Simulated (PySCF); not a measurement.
PySCF input (HF/def2-TZVPD):

```python
from pyscf import gto, scf, dft

mol = gto.M(
    atom='''
    C     0.59753466    1.74308735    0.00415876
    C     0.59953286    0.40913995    0.00070042
    C    -0.59953286   -0.40913995   -0.00070042
    C    -0.59753466   -1.74308735   -0.00415876
    H     1.51677473    2.31296276    0.00508382
    H    -0.32918900    2.30525528    0.00617206
    H     1.54641423   -0.12382865   -0.00124931
    H    -1.54641423    0.12382865    0.00124931
    H     0.32918900   -2.30525528   -0.00617206
    H    -1.51677473   -2.31296276   -0.00508382
    ''',
    basis='def2-tzvpd',
    charge=0,
    spin=0,
    verbose=4,
)

mf = scf.RHF(mol).density_fit(auxbasis='def2-universal-jkfit')
mf.conv_tol = 1e-9
mf.max_cycle = 100
mf.max_memory = 1500
mf.kernel()
if not mf.converged:
    mf = mf.newton()
    mf.kernel(mf.make_rdm1())
mf.analyze()
```

Output:

```
PySCF version 2.14.0

[INPUT] verbose = 4
[INPUT] num. atoms = 10
[INPUT] num. electrons = 30
[INPUT] charge = 0
[INPUT] spin (= nelec alpha-beta = 2S) = 0
[INPUT] symmetry False subgroup None
[INPUT] Mole.unit = angstrom
[INPUT] Symbol           X                Y                Z      unit          X                Y                Z       unit  Magmom
[INPUT]  1 C      0.597534660000   1.743087350000   0.004158760000 AA    1.129176857335   3.293957702694   0.007858917418 Bohr   0.0
[INPUT]  2 C      0.599532860000   0.409139950000   0.000700420000 AA    1.132952908077   0.773162452118   0.001323601972 Bohr   0.0
[INPUT]  3 C     -0.599532860000  -0.409139950000  -0.000700420000 AA   -1.132952908077  -0.773162452118  -0.001323601972 Bohr   0.0
[INPUT]  4 C     -0.597534660000  -1.743087350000  -0.004158760000 AA   -1.129176857335  -3.293957702694  -0.007858917418 Bohr   0.0
[INPUT]  5 H      1.516774730000   2.312962760000   0.005083820000 AA    2.866288832361   4.370866152718   0.009607027467 Bohr   0.0
[INPUT]  6 H     -0.329189000000   2.305255280000   0.006172060000 AA   -0.622077053219   4.356301126408   0.011663503024 Bohr   0.0
[INPUT]  7 H      1.546414230000  -0.123828650000  -0.001249310000 AA    2.922299369830  -0.234002234875  -0.002360853745 Bohr   0.0
[INPUT]  8 H     -1.546414230000   0.123828650000   0.001249310000 AA   -2.922299369830   0.234002234875   0.002360853745 Bohr   0.0
[INPUT]  9 H      0.329189000000  -2.305255280000  -0.006172060000 AA    0.622077053219  -4.356301126408  -0.011663503024 Bohr   0.0
[INPUT] 10 H     -1.516774730000  -2.312962760000  -0.005083820000 AA   -2.866288832361  -4.370866152718  -0.009607027467 Bohr   0.0

nuclear repulsion = 104.023123814799
number of shells = 82
number of NR pGTOs = 274
number of NR cGTOs = 202
basis = def2-tzvpd
ecp = {}

******** <class 'pyscf.df.df_jk.DFRHF'> ********
method = DFRHF
initial guess = minao
damping factor = 0
level_shift factor = 0
DIIS = <class 'pyscf.scf.diis.CDIIS'>
diis_start_cycle = 1
diis_space = 8
diis_damp = 0
SCF conv_tol = 1e-09
SCF conv_tol_grad = None
SCF max_cycles = 100
direct_scf = False
Set gradient conv threshold to 3.16228e-05
Initial guess from minao.
******** <class 'pyscf.df.df.DF'> ********
auxbasis = def2-universal-jkfit
init E= -155.640262737464
  HOMO = -0.228488323245351  LUMO = -0.000726562958746513  gap/eV = 6.19771
cycle= 1 E= -154.934961844731  delta_E= 0.705  |g|= 0.335  |ddm|= 2.63
  HOMO = -0.337264901408862  LUMO = 0.0759121289294951  gap/eV = 11.24312
cycle= 2 E= -154.976878944397  delta_E= -0.0419  |g|= 0.0929  |ddm|= 0.564
  HOMO = -0.317643402649963  LUMO = 0.077848756353318  gap/eV = 10.76189
cycle= 3 E= -154.980420830841  delta_E= -0.00354  |g|= 0.0331  |ddm|= 0.183
  HOMO = -0.324815435108494  LUMO = 0.0773317237220692  gap/eV = 10.94298
cycle= 4 E= -154.980739319172  delta_E= -0.000318  |g|= 0.00683  |ddm|= 0.0627
  HOMO = -0.325220229590869  LUMO = 0.0772928705426211  gap/eV = 10.95294
cycle= 5 E= -154.980757446121  delta_E= -1.81e-05  |g|= 0.002  |ddm|= 0.0166
  HOMO = -0.324977347576777  LUMO = 0.0773021926061586  gap/eV = 10.94658
cycle= 6 E= -154.980759343147  delta_E= -1.9e-06  |g|= 0.000464  |ddm|= 0.0065
  HOMO = -0.325090249885136  LUMO = 0.0772954045939437  gap/eV = 10.94947
cycle= 7 E= -154.980759524599  delta_E= -1.81e-07  |g|= 0.000112  |ddm|= 0.00236
[...]
cycle= 9 E= -154.980759535308  delta_E= -3.98e-10  |g|= 5.44e-06  |ddm|= 0.000171
  HOMO = -0.325102911004397  LUMO = 0.0772945750193374  gap/eV = 10.94979
Extra cycle  E= -154.980759535325  delta_E= -1.68e-11  |g|= 2.29e-06  |ddm|= 1.83e-05
converged SCF energy = -154.980759535325
**** SCF Summaries ****
Total Energy =                        -154.980759535324665
Nuclear Repulsion Energy =             104.023123814798879
One-electron Energy =                 -413.475794109703088
Two-electron Energy =                  154.471910759579544
Two-electron Coulomb Energy =          177.313024683102640
DFT Exchange-Correlation Energy =      -22.841113923523096
HOMO-LUMO gap [eV] =                    10.949793325669379
**** MO energy ****
MO #1   energy= -11.2380968056389  occ= 2
MO #2   energy= -11.2372418572383  occ= 2
MO #3   energy= -11.2282539242891  occ= 2
MO #4   energy= -11.2282468795236  occ= 2
MO #5   energy= -1.09414720675365  occ= 2
MO #6   energy= -1.0020345728764   occ= 2
MO #7   energy= -0.82826773915237  occ= 2
MO #8   energy= -0.755149563825249 occ= 2
MO #9   energy= -0.646634826281036 occ= 2
MO #10  energy= -0.636777788221763 occ= 2
MO #11  energy= -0.560165021364913 occ= 2
MO #12  energy= -0.544969742061857 occ= 2
MO #13  energy= -0.494479910146538 occ= 2
MO #14  energy= -0.446417532625222 occ= 2
MO #15  energy= -0.325102911004397 occ= 2
MO #16  energy= 0.0772945750193374 occ= 0
MO #17  energy= 0.0835519129479036 occ= 0
MO #18  energy= 0.0918279036172092 occ= 0
MO #19  energy= 0.100802066666543  occ= 0
MO #20  energy= 0.11651847779709   occ= 0
MO #21  energy= 0.151474537396212  occ= 0
MO #22  energy= 0.163044285241466  occ= 0
MO #23  energy= 0.1665142242856    occ= 0
MO #24  energy= 0.181859395440673  occ= 0
MO #25  energy= 0.1963560257007    occ= 0
MO #26  energy= 0.215454357968085  occ= 0
MO #27  energy= 0.221074527416431  occ= 0
MO #28  energy= 0.231465021035355  occ= 0
MO #29  energy= 0.2521729374008    occ= 0
MO #30  energy= 0.260586485731763  occ= 0
MO #31  energy= 0.270522884969719  occ= 0
MO #32  energy= 0.272644158376423  occ= 0
MO #33  energy= 0.293750292436577  occ= 0
MO #34  energy= 0.301144222954769  occ= 0
MO #35  energy= 0.309522375656658  occ= 0
MO #36  energy= 0.318195387835855  occ= 0
MO #37  energy= 0.325268508308531  occ= 0
MO #38  energy= 0.332073375224612  occ= 0
MO #39  energy= 0.358497459490041  occ= 0
MO #40  energy= 0.365252244440338  occ= 0
MO #41  energy= 0.365696136042815  occ= 0
MO #42  energy= 0.375829939212053  occ= 0
MO #43  energy= 0.377918951271053  occ= 0
MO #44  energy= 0.382374682403506  occ= 0
MO #45  energy= 0.393797275704318  occ= 0
MO #46  energy= 0.400075885245314  occ= 0
MO #47  energy= 0.412694662182509  occ= 0
MO #48  energy= 0.429921423027218  occ= 0
MO #49  energy= 0.439711299323834  occ= 0
MO #50  energy= 0.456758979002598  occ= 0
MO #51  energy= 0.457512598991759  occ= 0
MO #52  energy= 0.463092376081158  occ= 0
MO #53  energy= 0.473288720225389  occ= 0
MO #54  energy= 0.475035437391792  occ= 0
MO #55  energy= 0.479283095645573  occ= 0
MO #56  energy= 0.483216895514927  occ= 0
MO #57  energy= 0.485440783579161  occ= 0
MO #58  energy= 0.497609498428495  occ= 0
MO #59  energy= 0.525724256324497  occ= 0
MO #60  energy= 0.531321507435934  occ= 0
MO #61  energy= 0.548669678074669  occ= 0
MO #62  energy= 0.575310332006782  occ= 0
MO #63  energy= 0.576680424000788  occ= 0
MO #64  energy= 0.583497140115741  occ= 0
MO #65  energy= 0.584583251871274  occ= 0
MO #66  energy= 0.587870752601168  occ= 0
MO #67  energy= 0.613563237759042  occ= 0
MO #68  energy= 0.647256760720482  occ= 0
MO #69  energy= 0.65186221958507   occ= 0
MO #70  energy= 0.679916934269899  occ= 0
MO #71  energy= 0.693297198932969  occ= 0
MO #72  energy= 0.708506655373247  occ= 0
MO #73  energy= 0.748342300494809  occ= 0
MO #74  energy= 0.782641449944059  occ= 0
MO #75  energy= 0.786543287986134  occ= 0
MO #76  energy= 0.790853153355014  occ= 0
MO #77  energy= 0.800714817934974  occ= 0
MO #78  energy= 0.823330750274797  occ= 0
MO #79  energy= 0.848166607772526  occ= 0
MO #80  energy= 0.853641238037427  occ= 0
MO #81  energy= 0.870175689789397  occ= 0
MO #82  energy= 0.875214618571858  occ= 0
MO #83  energy= 0.898705202831344  occ= 0
MO #84  energy= 0.902013198102841  occ= 0
MO #85  energy= 0.940980135127312  occ= 0
MO #86  energy= 0.952474692947898  occ= 0
MO #87  energy= 0.953832313793079  occ= 0
MO #88  energy= 0.955268942910381  occ= 0
MO #89  energy= 0.965237873711969  occ= 0
MO #90  energy= 0.977877949333819  occ= 0
MO #91  energy= 1.0456454323397    occ= 0
MO #92  energy= 1.05512947465484   occ= 0
MO #93  energy= 1.1288438596693    occ= 0
MO #94  energy= 1.14411604807321   occ= 0
MO #95  energy= 1.16004255149632   occ= 0
MO #96  energy= 1.17166827465748   occ= 0
MO #97  energy= 1.22188388552104   occ= 0
MO #98  energy= 1.24348079772655   occ= 0
MO #99  energy= 1.32361097968462   occ= 0
MO #100 energy= 1.37056070826332   occ= 0
MO #101 energy= 1.39580511537877   occ= 0
MO #102 energy= 1.43064827258892   occ= 0
MO #103 energy= 1.44668968158513   occ= 0
MO #104 energy= 1.46411738251518   occ= 0
MO #105 energy= 1.57229250919481   occ= 0
MO #106 energy= 1.58412235761181   occ= 0
MO #107 energy= 1.59742440783134   occ= 0
[...]
```
